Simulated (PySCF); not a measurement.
Two species compared at the same levels of theory.

First species: C4H5NO.
Bonds: N1–C2 (triple), C2–C3, C3–C4, C4–C5, C5–O6 (double). Hydrogens: H7, H8 on C3; H9, H10 on C4; H11 on C5.

Second species: C4H5NO.
SMILES: `C[C@@]1(C#N)CO1`

Levels: CAM-B3LYP/def2-SVPD for dipole moment, HOMO energy, LUMO energy, HOMO–LUMO gap, static isotropic polarisability and electronic spatial extent ⟨r²⟩ about the centre of nuclear charge; TDDFT CAM-B3LYP/def2-SVPD for lowest singlet excitation; TDA CAM-B3LYP/def2-SVPD for lowest triplet excitation (Tamm–Dancoff); ΔSCF CAM-B3LYP/def2-SVPD for vertical ionisation energy; PBE0-D3(BJ)/def2-SVP for rotational constant A and rotational constant C. Geometries: PBE0-D3(BJ)/def2-SVP. All species are isolated and taken at one optimised geometry, non-relativistic unless stated; the electronic structure was computed with PySCF and density fitting.

Dipoles, sizes and rotational constants follow the conformer. The torsions of the flexible species, by atom-mapped SMILES:
- `[N:1]#[C:2][CH2:3][CH2:4][CH:5]=[O:6]`: C2–C3–C4–C5 180°, C3–C4–C5–O6 0°

Values for the first species:

| Quantity | Value |
| --- | --- |
| Dipole moment | 3.10 D |
| HOMO energy | -9.67 eV |
| LUMO energy | -0.15 eV |
| HOMO–LUMO gap | 9.52 eV |
| Lowest singlet excitation | 4.41 eV |
| Lowest triplet excitation (Tamm–Dancoff) | 3.80 eV |
| Static isotropic polarisability | 54.2 au |
| Vertical ionisation energy | 10.72 eV |
| Electronic spatial extent ⟨r²⟩ about the centre of nuclear charge | 731 bohr² |
| Rotational constant A | 16.154 GHz |
| Rotational constant C | 1.500 GHz |

**Question.** Estimate the same properties for the second species, and the change in each.

**Answer.** 
```
                                                         property       first     second  second less first
                                                    dipole moment      3.10 D     4.07 D            +0.97 D
                                                      HOMO energy    -9.67 eV  -10.33 eV           -0.66 eV
                                                      LUMO energy    -0.15 eV    1.01 eV           +1.16 eV
                                                    HOMO–LUMO gap     9.52 eV   11.34 eV           +1.82 eV
                                        lowest singlet excitation     4.41 eV    7.25 eV           +2.84 eV
                         lowest triplet excitation (Tamm–Dancoff)     3.80 eV    6.01 eV           +2.21 eV
                                  static isotropic polarisability     54.2 au    53.1 au            -1.1 au
                                       vertical ionisation energy    10.72 eV   11.27 eV           +0.55 eV
electronic spatial extent ⟨r²⟩ about the centre of nuclear charge   731 bohr²  527 bohr²         -204 bohr²
                                            rotational constant A  16.154 GHz  6.054 GHz        -10.100 GHz
                                            rotational constant C   1.500 GHz  2.486 GHz         +0.986 GHz
```

On the first: The principal polarisabilities are 40.6, 51.3 and 70.6 au; their mean is the isotropic value. In atomic units the dipole is 1.22 e·bohr (1 au = 2.5417 D).

On the second: The polarisability is 7.88 Å³ as a volume (1 au = 0.148185 Å³), or 1.21 au for each of the 44 electrons. A dipole of 4.07 D is allowed in C1, and pure rotational transitions are dipole-allowed.

Wall times with 11 atoms in the input: PBE0-D3(BJ)/def2-SVP geometry optimisation (2 runs), 15 to 20 s each; TDDFT CAM-B3LYP/def2-SVPD (2 runs), 63 s to 1.9 min each. They ran on one thread (processor not recorded). The times give a sense of scale, and aren't a controlled comparison.
